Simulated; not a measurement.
`CCSC=O` + H₂ → `CSC=O` + CH₄ at 298.15 K and 1 bar (hydrogenolysis of a C–C bond).

Computed with an electronic-structure code on PBE0-D4/def2-TZVP structures; ΔE is electronic, products minus reactants. CCSD(T)/CBS adds triple-zeta CCSD(T) − MP2 to the extrapolated MP2 energy (def2 sets, frozen cores). This one scheme is used for every species. Each species was taken in one conformer, which may not be the lowest.

| species | CCSD(T)/CBS energy (Eh) | H − E (kJ/mol) | S (J/(mol·K)) |
| --- | --- | --- | --- |
| `CCSC=O` | -590.71216 | 246.2 | 329.0 |
| H₂ | -1.17544 | 35.1 | 130.4 |
| `CSC=O` | -551.44948 | 167.4 | 305.7 |
| CH₄ | -40.46206 | 127.4 | 186.2 |

H − E and S are ideal-gas, rigid-rotor, harmonic terms from PBE0-D4/def2-TZVP, for one conformer and one mirror image of each species. For small species the MP2-based limit differs from directly extrapolated CCSD(T) by up to some mEh (0.8 for H₂); such offsets cancel only in part. 1 Eh = 2625.50 kJ/mol, R = 8.31446 J/(mol·K).

Question: By hand: ΔE, ΔH, ΔS and ΔG.

Answer: ΔE = (-551.44948) + (-40.46206) − (-590.71216) − (-1.17544) = -0.02394 Eh = -62.9 kJ/mol. Δ(H − E) = 167.4 + 127.4 − 246.2 − 35.1 = 13.5, so ΔH = -49.4 kJ/mol. ΔS = 305.7 + 186.2 − 329.0 − 130.4 = 32.5 J/(mol·K). ΔG = -49.4 − 298.15 × (32.5)/1000 = -59.1 kJ/mol.

Question: By hand: the equilibrium constant, and the temperature at which ΔG would vanish if ΔH and ΔS stayed fixed.

Answer: log₁₀ K = −ΔG/(RT ln 10) = 10.4. ΔH and −TΔS have one sign here, so there is no such temperature.

ΔH outweighs TΔS. A doubt of 5 kJ/mol in ΔE shifts log₁₀ K by 0.9 here. Other conformers and mirror images would add mixing entropy, several J/(mol·K) or more a flexible species. These are equilibria of isolated gas molecules and say nothing of rates. Largest T1 diagnostic: 0.016 (customary marks: 0.02 for closed shells, 0.045 for open ones).

Wall-clock times of runs on species here (2 to 11 atoms): PBE0-D4/def2-TZVP relaxation (4 runs), 0.15 to 33 s each; PBE0-D4/def2-TZVP vibrational analysis (4 runs), 0.15 s to 2 min each. They ran on 2 to 4 threads of Arm Neoverse V1 or Arm Neoverse V2 (where recorded). Some hosts were shared, and the program was a development build.
